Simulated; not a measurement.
C₅H₁₃N, SMILES `CCCCNC`. Charge 0, multiplicity 1. Geometry: relaxed with PBE0-D4/def2-TZVP. It is one conformer, not always the lowest.

```xyz
19

C    -0.030   -0.283    2.294
C    -1.145   -0.453    1.277
C    -0.710   -1.169    0.003
C     0.395   -0.471   -0.771
N     0.024    0.878   -1.141
C     1.043    1.557   -1.907
H    -0.406    0.155    3.221
H     0.755    0.376    1.918
H     0.431   -1.244    2.545
H    -1.546    0.530    1.016
H    -1.967   -1.018    1.727
H    -1.579   -1.293   -0.656
H    -0.369   -2.181    0.246
H     1.301   -0.409   -0.156
H     0.667   -1.088   -1.647
H    -0.844    0.856   -1.665
H     1.930    1.702   -1.284
H     1.362    1.012   -2.812
H     0.687    2.544   -2.209
```

Q: What is the dipole moment at r2SCAN/def2-TZVPP? (An estimate is asked.)

A: the program gave: 0.86 D, with components (-0.16, -0.30, -0.79) D in this frame, pointing from negative to positive charge.

Q: And with PBE, B3LYP, ωB97M-V? (Estimate.)

A: The calculation gave: PBE 0.84 D, B3LYP 0.89 D, ωB97M-V 0.92 D.

Q: Give the Mulliken charges with r2SCAN, ωB97M-V, PBE in def2-TZVPP. (Best estimate.)

A: The calculation gave: 
```csv
atom,r2SCAN,ωB97M-V,PBE
C1,-0.17,-0.33,-0.27
C2,0.03,-0.12,-0.06
C3,-0.04,-0.21,-0.11
C4,0.05,-0.13,-0.04
N5,-0.28,-0.24,-0.23
C6,-0.05,-0.24,-0.19
H7,0.04,0.10,0.08
H8,0.05,0.11,0.09
H9,0.04,0.10,0.07
H10,0.01,0.08,0.05
H11,0.01,0.09,0.06
H12,0.01,0.09,0.05
H13,0.01,0.09,0.05
H14,0.03,0.11,0.06
H15,0.02,0.10,0.05
H16,0.11,0.09,0.12
H17,0.04,0.11,0.08
H18,0.03,0.09,0.06
H19,0.05,0.11,0.09
```

B3LYP here is the variant with VWN-RPA as its local correlation; programs differ in this.

Wall times of runs on this molecule (19 atoms): PBE0-D4/def2-TZVPP single point, 1.6 s; wB97M-V/def2-TZVPP single point, 3.5 s; PBE0-D4/def2-TZVP relaxation, 10 s. They ran on one NVIDIA H100 GPU, with 2 threads of AMD EPYC 7R13. The hosts and some GPUs were shared, and the program was a development build.
